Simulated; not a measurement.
We consider rutile GeO₂, described by G0W0@PBE (unnamed code hard PAW, contour deformation).

The cell has the measured lattice parameters. Conventional cell: a = 4.4066 Å, b = 4.4066 Å, c = 2.8619 Å, α = 90.00°, β = 90.00°, γ = 90.00°.

The quasiparticle gap at Γ at a fixed k mesh 2×2×2:

```
response cutoff           value (eV)
------------------------  ----------
250 eV, 916 empty bands        3.674
300 eV, 1205 empty bands       3.689
400 eV, 1855 empty bands       3.706
500 eV, 2592 empty bands       3.716
```

Task: Taking the value to converge with the response cutoff E as E^(−3/2), extrapolate from the last two rows.

Result: With y = y∞ + c/w and weights w = 8000 and 11180 for the last two rows, y∞ = (w2 y2 − w1 y1)/(w2 − w1) = (11180 × 3.716 − 8000 × 3.706)/3180 = 3.741 eV, which lies 0.025 beyond the last row. Successive pairs of rows give 3.737, 3.738, 3.741. The limit also hangs on the law assumed, so its last digits aren't firm.

The other settings are not extrapolated, so this is the limit in one setting alone.

Spin–orbit coupling is not included.

Note: filled d or f shells below the valence bands can shift G0W0 gaps through exchange with them, which wasn't tested here.
